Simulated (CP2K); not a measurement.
# BCl2 (SMILES Cl[B]Cl) at UHF/3-21G

What is the vertical ionisation energy of BCl2 at UHF/3-21G? 

Program for the calculation: CP2K 2026.2.

5 further runs of the same task are left out: 3 that didn't finish, 2 set aside as unsound or not needed.

### Step 1. The structure to begin with

BCl2 has 3 atoms, charge 0, and is taken as a doublet. SMILES: `Cl[B]Cl`. The coordinates come from a PBE0-D4/def2-TZVP relaxation.

Bond lengths: Cl1–B2 1.720 Å, B2–Cl3 1.720 Å. Angles: Cl1–B2–Cl3 125.4°.

### Step 2. A single-point energy at UHF/3-21G

Input file run.inp:

```
&FORCE_EVAL
 METHOD QS
 &DFT
  BASIS_SET_FILE_NAME ./3_21g.basis
  POTENTIAL_FILE_NAME POTENTIAL
  MULTIPLICITY 2
  LSD T
  &QS
   METHOD GAPW
   EPS_DEFAULT 1.0E-10
  &END QS
  &MGRID
   CUTOFF 280
   REL_CUTOFF 50
   NGRIDS 4
  &END MGRID
  &POISSON
   PERIODIC NONE
   POISSON_SOLVER MULTIPOLE
  &END POISSON
  &SCF
   SCF_GUESS ATOMIC
   EPS_SCF 1.0E-06
   MAX_SCF 40
   &OT
    MINIMIZER CG
    PRECONDITIONER FULL_SINGLE_INVERSE
    LINESEARCH 3PNT
   &END OT
   &OUTER_SCF
    EPS_SCF 1.0E-06
    MAX_SCF 10
   &END OUTER_SCF
  &END SCF
  &XC
   &XC_FUNCTIONAL NONE
   &END XC_FUNCTIONAL
   &HF
    FRACTION 1
    &SCREENING
     EPS_SCHWARZ 1.0E-10
    &END SCREENING
    &MEMORY
     MAX_MEMORY 1050
    &END MEMORY
   &END HF
  &END XC
  &PRINT
   &MOMENTS
    PERIODIC F
    REFERENCE COM
    MAX_MOMENT 1
   &END MOMENTS
   &MO_CUBES
    NLUMO 5
    NHOMO -1
    WRITE_CUBE F
   &END MO_CUBES
   &LOWDIN ON
   &END LOWDIN
   &HIRSHFELD OFF
   &END HIRSHFELD
  &END PRINT
 &END DFT
 &SUBSYS
  &CELL
   ABC 7.8 10 7.5
   PERIODIC NONE
  &END CELL
  &COORD
   Cl     4.317700     3.481650     3.801600
   B      3.482300     4.956950     3.514700
   Cl     4.027700     6.518350     3.985300
  &END COORD
  &KIND Cl
   BASIS_SET 3-21G
   POTENTIAL ALL
   LEBEDEV_GRID 194
   RADIAL_GRID 100
  &END KIND
  &KIND B
   BASIS_SET 3-21G
   POTENTIAL ALL
   LEBEDEV_GRID 194
   RADIAL_GRID 100
  &END KIND
 &END SUBSYS
&END FORCE_EVAL

&GLOBAL
 PROJECT run
 RUN_TYPE ENERGY
 PRINT_LEVEL MEDIUM
&END GLOBAL
```

On the command line:

```bash
$ OMP_NUM_THREADS=1 cp2k.psmp run.inp > run.out
```

Log:

```text
CP2K| version string:                                       CP2K version 2026.2
[...]
 GLOBAL| Method name                                                        CP2K
[...]
 GLOBAL| Run type                                                         ENERGY
[...]
 DFT| Spin unrestricted (spin-polarized) Kohn-Sham calculation               UKS
 DFT| Multiplicity                                                             2
[...]
 DFT| Charge                                                                   0
[...]
 QS| Method:                                                                GAPW
[...]
 QS| Density cutoff [a.u.]:                                                140.0
[...]
 QS| Relative density cutoff [a.u.]:                                        25.0
[...]
                             - Atoms:                                          3
[...]
                             - Spherical basis functions:                     35
[...]
 Number of electrons:                                                         20
[...]
     1 OT CG       0.64E-01    0.5     0.84765180      -892.8320844038 -8.93E+02
[...]
    19 OT CG       0.48E-02    0.2     0.00000099      -939.1355393856 -2.65E-11
  *** SCF run converged in    19 steps ***
[...]
  Overlap energy of the core charge distribution:               0.00000273970539
  Self energy of the core charge distribution:               -413.93719060222548
  Core Hamiltonian energy:                                   -533.21625501266067
  Hartree energy:                                              69.71333533376009
  Exchange-correlation energy:                                  0.00000000000000
  Hartree-Fock Exchange energy:                               -58.96356333617979
[...]
                     Mulliken Population Analysis
 #  Atom  Element  Kind  Atomic population (alpha,beta) Net charge  Spin moment
       1     Cl       1         8.581431     8.583525    -0.164955    -0.002094
       2     B        2         2.837026     1.832881     0.330093     1.004146
       3     Cl       1         8.581543     8.583595    -0.165138    -0.002051
 # Total charge and spin       20.000000    19.000000    -0.000000     1.000000
[...]
  Dipole moment [Debye]
    X= -0.4647024E+00 Y= -0.3087969E-01 Z= -0.2547585E+00  Total=      0.5308519
[...]
 HOMO - LUMO gap [eV] :   15.137705
 ENERGY| Total FORCE_EVAL ( QS ) energy [hartree]           -939.135539385583343
[...]
```

Run time: 96 s. Hardware: 1 thread of Arm Neoverse V1, shared host; peak memory 0.37 GiB.

### Step 3. The singlet cation at the same level

Input file molecule.xyz:

```xyz
3

Cl     0.371500    -1.525600     0.030000
B     -0.463900    -0.050300    -0.256900
Cl     0.081500     1.511100     0.213700
```

Input file run.inp:

```
&GLOBAL
  PROJECT_NAME run
  RUN_TYPE ENERGY
  PRINT_LEVEL MEDIUM
&END GLOBAL

&FORCE_EVAL
  METHOD QUICKSTEP
  &DFT
    BASIS_SET_FILE_NAME ./3_21g.basis
    POTENTIAL_FILE_NAME POTENTIAL
    CHARGE 1
    MULTIPLICITY 1
    &QS
      METHOD GAPW
      EPS_DEFAULT 1.0E-10
    &END QS
    &MGRID
      CUTOFF 280
      REL_CUTOFF 50
      NGRIDS 4
    &END MGRID
    &POISSON
      PERIODIC NONE
      POISSON_SOLVER MULTIPOLE
    &END POISSON
    &SCF
      SCF_GUESS ATOMIC
      EPS_SCF 1.0E-07
      MAX_SCF 100
      ADDED_MOS 3
      &DIAGONALIZATION
        ALGORITHM STANDARD
      &END DIAGONALIZATION
      &MIXING
        METHOD DIRECT_P_MIXING
        ALPHA 0.4
      &END MIXING
    &END SCF
    &XC
      &XC_FUNCTIONAL NONE
      &END XC_FUNCTIONAL
      &HF
        FRACTION 1
        &SCREENING
          EPS_SCHWARZ 1.0E-10
          SCREEN_ON_INITIAL_P F
        &END SCREENING
        &INTERACTION_POTENTIAL
          POTENTIAL_TYPE COULOMB
        &END INTERACTION_POTENTIAL
        &MEMORY
          MAX_MEMORY 1050
        &END MEMORY
      &END HF
    &END XC
    &PRINT
      &MOMENTS
        PERIODIC F
        REFERENCE COM
        MAX_MOMENT 1
      &END MOMENTS
      &MO ON
        ENERGIES T
        OCCUPATION_NUMBERS T
        NDIGITS 6
        &EACH
          QS_SCF 0
        &END EACH
        ADD_LAST NUMERIC
      &END MO
      &LOWDIN ON
      &END LOWDIN
      &HIRSHFELD OFF
      &END HIRSHFELD
      &MO_MOLDEN ON
        NDIGITS 8
      &END MO_MOLDEN
    &END PRINT
  &END DFT
  &SUBSYS
    &CELL
      ABC [angstrom] 7.8 10 7.5
      PERIODIC NONE
    &END CELL
    &TOPOLOGY
      COORD_FILE_NAME molecule.xyz
      COORD_FILE_FORMAT XYZ
      &CENTER_COORDINATES
      &END CENTER_COORDINATES
    &END TOPOLOGY
    &KIND Cl
      BASIS_SET 3-21G
      POTENTIAL ALL
      LEBEDEV_GRID 194
      RADIAL_GRID 100
    &END KIND
    &KIND B
      BASIS_SET 3-21G
      POTENTIAL ALL
      LEBEDEV_GRID 194
      RADIAL_GRID 100
    &END KIND
  &END SUBSYS
&END FORCE_EVAL
```

On the command line:

```bash
$ OMP_NUM_THREADS=1 cp2k.psmp -i run.inp > run.out 2>&1
```

Log:

```text
CP2K| version string:                                       CP2K version 2026.2
[...]
 GLOBAL| Method name                                                        CP2K
[...]
 GLOBAL| Run type                                                         ENERGY
[...]
 DFT| Spin restricted Kohn-Sham (RKS) calculation                            RKS
 DFT| Multiplicity                                                             1
[...]
 DFT| Charge                                                                   1
[...]
 QS| Method:                                                                GAPW
[...]
 QS| Density cutoff [a.u.]:                                                140.0
[...]
 QS| Relative density cutoff [a.u.]:                                        25.0
[...]
                             - Atoms:                                          3
[...]
                             - Spherical basis functions:                     35
[...]
 Number of electrons:                                                         38
[...]
     1 P_Mix/Diag. 0.40E+00    0.4     0.92836047      -924.4520018097 -9.24E+02
[...]
    16 DIIS/Diag.  0.11E-06    0.1     0.00000005      -938.7927894567 -4.55E-13
  *** SCF run converged in    16 steps ***
[...]
  Overlap energy of the core charge distribution:               0.00000273970539
  Self energy of the core charge distribution:               -413.93719060222548
  Core Hamiltonian energy:                                   -533.73108590565698
  Hartree energy:                                              70.24741405312966
  Exchange-correlation energy:                                  0.00000000000000
  Hartree-Fock Exchange energy:                               -58.56696372670851
[...]
                     Mulliken Population Analysis
 #  Atom  Element  Kind  Atomic population                           Net charge
       1     Cl       1         16.810279                              0.189721
       2     B        2          4.380630                              0.619370
       3     Cl       1         16.809090                              0.190910
 # Total charge                             38.000000                  1.000000
[...]
  Dipole moment [Debye]
    X= -0.2427189E+01 Y= -0.1462809E+00 Z= -0.1332525E+01  Total=      2.7727730
 ENERGY| Total FORCE_EVAL ( QS ) energy [hartree]           -938.792789456747983
[...]
```

Wall time 3.3 s (1 thread of Arm Neoverse V1, shared host); peak memory 0.35 GiB.

### Step 4. Outcome

At UHF/3-21G:

| quantity | value |
| --- | --- |
| doublet BCl2: total energy | -939.13554 Eh |
| doublet BCl2: dipole moment | 0.53 D |
| doublet BCl2: HOMO energy (highest over α and β) | -10.23 eV |
| doublet BCl2: LUMO energy (lowest over α and β) | 1.32 eV |
| doublet BCl2: ⟨S²⟩ | 0.754 |
| singlet cation: total energy | -938.79279 Eh |
| singlet cation: HOMO energy | -19.92 eV |
| singlet cation: LUMO energy | -8.15 eV |
| singlet cation: HOMO–LUMO gap | 11.78 eV |
| vertical ionisation energy (to the singlet cation) | 9.327 eV |

What this shows: Removing an electron at fixed nuclei costs 9.33 eV (215 kcal/mol). 
